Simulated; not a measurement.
# Reading a saddle point

A first-order saddle point of C3H6O2, closed shell, PBE0-D4/def2-TZVP, with one imaginary mode of 1447i cm⁻¹:

```xyz
11
angstrom
O -0.5914 -1.6414 -0.3091
C -0.2519 -1.0579 -1.3741
H -0.0731 -1.6913 -2.2630
O -0.0885 0.1736 -1.5023
C 0.2306 1.1304 0.1822
H 1.1945 1.4066 -0.2258
H -0.5763 1.8066 -0.0682
C 0.1284 0.2815 1.2832
H -0.3008 -0.7769 0.5781
H 1.0471 -0.0576 1.7509
H -0.7186 0.4263 1.9483
```

Computed with an electronic-structure code (basis: def2-TZVPP and def2-QZVPP); correlated methods freeze the cores. Extrapolation: Hartree–Fock as exp(−7.88 √X), correlation as X^−2.97.

(1) Which contacts change along the imaginary mode, and what lies on either side? (Judge from chemistry; the calculation decides.)

(2) Which side is lower, and how far does the saddle lie above each? (Judge from chemistry; the value comes from the calculation.)

No T1 diagnostic of these runs exceeds 0.022.

## Answers

(1) By the calculation: The step is C₃H₆O₂ (CCOC=O) → CH₂O₂ ([O][CH][OH]) + C₂H₄ (C=C), with the molecules in contact on both sides. Shortening one way: O1–H9; lengthening the same way: O4–C5, C8–H9.
| pair | one side (Å) | saddle (Å) | other side (Å) |
| --- | --- | --- | --- |
| O1–H9 | 2.80 | 1.27 | 0.98 |
| O4–C5 | 1.44 | 1.96 | 3.54 |
| C8–H9 | 1.09 | 1.34 | 2.34 |

(2) Computed: The side with O4–C5, C8–H9 short is lower by 58.6 kJ/mol; the saddle lies 226.6 kJ/mol above it and 168.0 kJ/mol above the other (CCSD(T) at an estimated basis limit (MP2 extrapolated from triple and quadruple zeta, plus CCSD(T) − MP2 in triple zeta); electronic energies).

Labels in which every atom is bracketed show which atoms are joined, not bond orders.

For scale, one of the runs: CCSD(T)/def2-TZVPP, 239 basis functions, launched by `dft run in.yaml --threads 4 --pin off --events-out ev --progress --plain --max-ram 9574MiB`. Hardware: 4 CPU threads of a Oxide Virtual Turin-like, shared host. Wall time 120 s; peak host memory 5 GiB.
